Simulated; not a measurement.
Starting geometry of a relaxation: Hydrogen cyanide (intended: SMILES C#N), all coordinates scaled by 0.88.

```xyz
3

C     -0.0228    -0.0010     0.0003
N      0.9779     0.0124     0.0079
H     -0.9551    -0.0114    -0.0082
```
Charge 0, spin multiplicity 1.

Where does a relaxation with frozen-core CCSD(T)/def2-TZVP, restricted as run take it?

After 6 energy evaluations the energy has fallen by 244.8 kJ/mol and the intended bonds are there. The end point (C∞v): minimum.

Final geometry:
Distances (Å): C1–N2 1.159, C1–H3 1.070; angles (°): N2–C1–H3 180.0.

Bonds are judged by distance (1.2 times the sum of covalent radii, 1.32 for bridging hydrogen, 1.5 where pieces are held stiffly; atoms across a flat four-ring of two O, N, S or halogen bridges, and doubly bridged s-block atoms, are not joined).
